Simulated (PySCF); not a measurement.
How PBE and B3LYP compare on the dipole moment of organic and small non-metal molecules.

Values in D, from PySCF. Where two bases are given, the first is that of PBE. B3LYP is a level with its own limits.

| system | basis | PBE | B3LYP | PBE − B3LYP |
|---|---|---|---|---|
| allene singlet | def2-TZVP | 0.00 | 0.00 | 0.00 |
| 2,6-lutidine singlet | def2-SVP | 1.44 | 1.52 | -0.07 |
| PGMEA singlet | def2-SVP | 1.87 | 1.95 | -0.08 |
| benzodithiophene singlet | def2-SVP | 0.00 | 0.00 | 0.00 |
| propene singlet | def2-TZVP | 0.43 | 0.41 | 0.02 |
| heptane singlet | def2-SVP | 0.06 | 0.06 | 0.00 |
| Cc1ccc(C#N)s1 singlet | def2-TZVP | 5.50 | 5.57 | -0.07 |
| FC(F)(F)CCc1ccccc1 singlet | def2-SVP | 2.04 | 2.27 | -0.23 |
| CCCS singlet | def2-TZVP | 1.73 | 1.73 | 0.01 |
| C/C=C\F singlet | def2-TZVP | 1.26 | 1.39 | -0.14 |
| CC(=O)C(C)=O singlet | def2-TZVP | 1.26 | 1.29 | -0.04 |
| CC(=O)CCc1ccccc1 singlet | def2-SVP | 2.44 | 2.60 | -0.15 |
| c1cc2sccc2s1 singlet | def2-TZVP | 0.00 | 0.00 | 0.00 |
| F/C=C\c1ccccc1 singlet | def2-TZVP | 1.05 | 1.18 | -0.13 |

The mean difference from B3LYP is -0.06 D (median -0.05) and the mean absolute one 0.07 D (median 0.05); PBE lies above in 6 and below in 8 of 14 cases. It is closest for benzodithiophene singlet (0.00), c1cc2sccc2s1 singlet (0.00), allene singlet (0.00) and furthest off for FC(F)(F)CCc1ccccc1 singlet (-0.23), CC(=O)CCc1ccccc1 singlet (-0.15), C/C=C\F singlet (-0.14).
